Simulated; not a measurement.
**GeAs, quartet: the ladder up to UCCSDT(Q)**

Geometry: that of the GeAs⁻, triplet, kept fixed.

```xyz
2

Ge    0.0000    0.0000    0.0000
As    0.0000    0.0000    2.3569
```

Basis aug-cc-pVTZ. Correlated methods freeze the noble-gas cores and the filled d shells of p-block atoms, which leaves 9 electrons in 90 orbitals. R marks a restricted (for open shells ROHF) determinant, U an unrestricted one. Active spaces: valence = (9e, 8o) chosen from the atoms' valence shells. No spin–orbit coupling is included, and no scalar relativity.

Full CI isn't at hand for all of this; UCCSDT(Q) serves as the reference, and is uncertain by about the last step of the cluster series. The frozen core follows each run's orbitals, which can shift R against U totals by a few meV for light atoms and by up to 0.1 eV past Ca.

The UHF ⟨S²⟩ is 3.786 and the T1 diagnostic (RCCSD) is 0.0240. The largest doubles amplitude (RCCSD) is 0.031 and the T1 diagnostic (UCCSD) is 0.0215.

| level | E − E(UCCSDT(Q)) (kJ/mol) | wall time |
| --- | --- | --- |
| UHF | 504.4 | – |
| UMP2 | 107.1 | – |
| UCCSD | 26.9 | – |
| UCCSD(T) | 5.0 | 21 s (H100) |
| UCCSDT | 1.1 | – |

Run but not shown, since their state, orbitals or frozen core can't be matched to the reference's or they repeat it: RHF, RMP2, RCCSD, RCCSD(T), BCCD(T), RCCSDT, RCCSDT(Q), CASSCF (valence space), NEVPT2 (valence space), MRCISD (valence space), MRCISD+Q (valence space).

Times hold each run's SCF and search for its determinant on a shared host, so for small cases they say little of a method's own cost.

Hardware used for the timed runs behind this: 1 to 2 threads of AMD EPYC 7R13, plus one NVIDIA H100 GPU for 3 of the runs. The machines and some GPUs were shared, and the program was a development build.
